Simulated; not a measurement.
The same path of BClFH (4 atoms, charge 0, multiplicity 1) was run twice with different band settings. Lost on the way: B1–H2, B1–F3. Made: H2–F3.

Computed with RKS PBE0-D4/def2-SVPD.

Relaxed end points:

```xyz
4
Properties=species:S:1:pos:R:3
B 0.253 0.000 0.190
H 0.213 0.000 1.388
F 1.408 0.000 -0.442
Cl -1.218 0.000 -0.756
```

```xyz
4
Properties=species:S:1:pos:R:3
B -0.590 0.000 -0.189
H 1.260 0.000 0.539
F 2.144 0.000 0.872
Cl -2.158 0.000 -0.843
```

Common settings: movable images 5; climbing image yes; spring 5.0 eV/Å²; start path through a guess of the saddle point; force threshold 0.05 eV/Å; iteration limit 60; end points relaxed.

| run | optimiser |
| --- | --- |
| 1 | quadratic models (default) |
| 2 | fire |

**Question.** What does each run give, and how far can it be trusted?

**Answer.** Run 1: converged after 13 iterations, highest image 4.701 eV above the first end. Neighbouring images differ by up to 2.7 eV, so the band resolves the path poorly. A vibrational analysis at the climbing image gives one clearly imaginary mode, 1167i cm⁻¹: a first-order saddle point.
Run 2: converged after 49 iterations, highest image 4.701 eV above the first end. Neighbouring images differ by up to 2.5 eV, so the band resolves the path poorly. Another band between the same ends (5 images) ends at a top of the same energy, where a vibrational analysis finds 1 clearly imaginary mode.
The orbitals stay closed-shell, which can raise the energy where a bond breaks towards radicals; this wasn't checked here.

Wall-clock times: PBE0-D4/def2-SVPD relaxation (2 runs, 4 atoms), 4.2 to 11 s each; PBE0-D4/def2-SVPD vibrational analysis, 8.8 s; PBE0-D4/def2-SVPD path search (2 runs, 4 atoms), 51 s to 3 min each. They ran on 2 threads of Arm Neoverse V1. Launch command: `dft run input.yaml --threads 2 --pin off --max-ram 3072MiB --backend cpu --events-out ev --progress --plain --runs-dir out`. This isn't a like-for-like benchmark. The hosts were shared, and the program was a development build.
